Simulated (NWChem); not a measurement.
phenol (C₆H₆O); SMILES c1c(O)cccc1

```xyz
13

O     -0.0645    -2.2967     0.0000
C     -0.0088    -0.9477     0.0000
C     -1.2185    -0.2438     0.0000
C     -1.2100     1.1470     0.0000
C     -0.0064     1.8549     0.0000
C      1.1955     1.1504     0.0000
C      1.1999    -0.2435     0.0000
H      0.8308    -2.6511     0.0000
H     -2.1524    -0.8095     0.0000
H     -2.1605     1.6867     0.0000
H     -0.0069     2.9469     0.0000
H      2.1472     1.6880     0.0000
H      2.1477    -0.7918     0.0000
```
Atoms are numbered in this order, from 1.

Computed with NWChem. Pople sets run with spherical d functions. Medium grid unless said otherwise, to which SCAN and Minnesota functionals are sensitive. The geometry was optimised at PBE0/def2-SVP. Total energies of different functionals are on different scales.

```json
[
 {"level": "B3LYP/6-31G*", "energy (Ha)": "-307.4585", "highest occupied level (eV)": "…", "orbital gap (eV)": "…", "dipole (D)": "1.36"},
 {"level": "PBE/6-31G*", "energy (Ha)": "-307.0755", "highest occupied level (eV)": "-5.08", "orbital gap (eV)": "4.41", "dipole (D)": "1.36"},
 {"level": "LRC-wPBEh/6-31G*", "energy (Ha)": "-307.1493", "highest occupied level (eV)": "-7.99", "orbital gap (eV)": "9.85", "dipole (D)": "1.38"},
 {"level": "TPSSh/6-31G*", "energy (Ha)": "-307.4780", "highest occupied level (eV)": "-5.55", "orbital gap (eV)": "5.35", "dipole (D)": "1.36"},
 {"level": "HCTH/407/6-31G*", "energy (Ha)": "-307.4169", "highest occupied level (eV)": "-5.25", "orbital gap (eV)": "4.45", "dipole (D)": "1.35"},
 {"level": "TPSS/6-31G*", "energy (Ha)": "-307.5096", "highest occupied level (eV)": "-5.10", "orbital gap (eV)": "4.57", "dipole (D)": "1.35"},
 {"level": "r2SCAN/6-31G*", "energy (Ha)": "-307.2817", "highest occupied level (eV)": "-5.35", "orbital gap (eV)": "4.76", "dipole (D)": "1.39"}
]
```

### Question
Fill in the missing entries.

### Answer

- B3LYP/6-31G*, highest occupied level (eV): -5.92
- B3LYP/6-31G*, orbital gap (eV): 5.99
